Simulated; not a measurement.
Results of r²SCAN+rVV10 (plane waves, PAW) for rock-salt SrS.

Numerical settings: plane-wave cutoff 560 eV, 10×10×10 k mesh, Fermi–Dirac smearing 0.01 eV, scalar-relativistic PAW data made under PBE.

Pressure at four volumes; x = ln(V/27.217 Å³). One pressure is withheld.

```
V (Å³/atom)        x  P (GPa)
-----------  -------  -------
25.584       -0.0619     3.84
27.217        0.0000     0.00
28.306        0.0392    -1.96
28.850        0.0583        ?
```

Pass a parabola P(x) through the three rows shown, estimate the bulk modulus and its pressure derivative near zero pressure, and predict the withheld pressure.

Slopes between the rows: (0.00 − (3.84))/(0.0000 − (-0.0619)) = -62.04 and (-1.96 − (0.00))/(0.0392 − (0.0000)) = -50.00 GPa. Their difference over the span 0.1011 is c = 12.04/0.1011 = 119.1 GPa, so P(x) = 3.84 + (-62.04)(x − (-0.0619)) + 119.1 (x − (-0.0619))(x − (0.0000)). At the middle row B = −dP/dx = −[-62.04 + 119.1 × 0.0619] = 54.7 GPa, and B′ = dB/dP = 2c/B = 4.4. At x = 0.0583 the parabola gives -2.78 GPa; the run gives -2.79 GPa. The Birch–Murnaghan fit to the energies at all volumes has B0 = 54.3 GPa and B′ = 4.3.
